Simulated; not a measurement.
C4H6, SMILES `CC#CC` (charge 0, multiplicity 1).

Cartesian coordinates (Å):
```xyz
10

C      2.0470    -0.1994    -0.0642
C      0.5978    -0.0582    -0.0707
C     -0.5978     0.0582    -0.0761
C     -2.0470     0.1994    -0.0826
H      2.3504    -1.1245     0.4312
H      2.5212     0.6317     0.4627
H      2.4453    -0.2198    -1.0811
H     -2.4789    -0.2144    -0.9967
H     -2.4974    -0.3227     0.7646
H     -2.3407     1.2497    -0.0211
```
Charge 0, multiplicity 1.

Frozen-core energies in 6-31g from the program at a geometry from B3LYP-D3(BJ)/def2-TZVP; the HF reference has <S^2> = 0.00 and the T1 diagnostic is 0.009.

| level | energy (Ha) |
|---|---|
| HF | -154.85213 |
| MP2 | -155.20813 |
| CCSD | -155.24561 |
| CCSD(T) | -155.25648 |

**Question.** Estimate the energies of CCSDT and CCSDT(Q), and give each level's difference from CCSDT(Q).

**Answer.** 
```csv
level,energy (Ha),difference from CCSDT(Q) (mHa)
MP2,-155.20813,50.03
CCSD,-155.24561,12.56
CCSD(T),-155.25648,1.68
CCSDT,-155.25697,1.20
CCSDT(Q),-155.25817,0.00
```
